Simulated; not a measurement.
# hcp Be: surface energy of the (0001) face by level of theory

No measured value is used here.

### Question
Put these levels in order of the surface energy of the (0001) face that they give for hcp Be, smallest first: LDA, PBE, PBEsol.

### Answer
PBE (1.79 J/m²), PBEsol (1.96 J/m²), LDA (2.09 J/m²)

Computed faces are unreconstructed. Each level is taken at its own relaxed cell. The program's density-functional and Hartree–Fock values are scalar-relativistic unless marked +SOC, with PAW data made under PBE.
